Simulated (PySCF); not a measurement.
Metal–ligand bonds in Cd(Cl)1–Y. All species are isolated molecules in the gas phase. One relaxed conformer stands for each flexible species; it need not be the lowest. Multiplicities are imposed; where one is given, others were not computed. In the def2 sets, heavy atoms carry core potentials. Quantity: electronic energy of homolysis of the metal–ligand bond (relaxed doublet parts, no counterpoise, zero-point or spin–orbit term). Level 1: PBE-D3(BJ)/def2-TZVP // r2SCAN-D4/def2-SVP (PySCF). Level 2: B3LYP-D3(BJ)/def2-TZVP // r2SCAN-D4/def2-SVP (PySCF). B3LYP has the VWN-RPA correlation part, as in Gaussian.

```csv
case,level 1 (kcal/mol),level 2 (kcal/mol)
OCH3: [Cd(Cl)(OCH3)],62.8,59.3
CH3: [Cd(Cl)(CH3)],65.7,61.2
NH2: [Cd(Cl)(NH2)],68.6,63.3
OH: [Cd(Cl)(OH)],81.4,withheld
Br: [Cd(Cl)(Br)],82.0,78.4
Cl: [Cd(Cl)2],89.6,85.4
F: [Cd(Cl)(F)],105.0,98.3
```

Problem. Fit level 2 = a + b·x to the 6 complete rows by least squares, with x = level 1 in kcal/mol. Give a, b and the rms residual, and predict the withheld value.

Solution. Means of the 6 rows: x̄ = 78.95, ȳ = 74.317 kcal/mol. Σ(x − x̄)² = 1344.8 and Σ(x − x̄)(y − ȳ) = 1285.6, so b = 0.956 and a = ȳ − b·x̄ = -1.16 kcal/mol. The rms residual is 0.88 kcal/mol. At x = 81.4 the line gives 76.7 kcal/mol. The run for OH: [Cd(Cl)(OH)] gave 75.0 kcal/mol, so the line is off by 1.7 kcal/mol, within twice the rms residual.

Codes: PySCF.
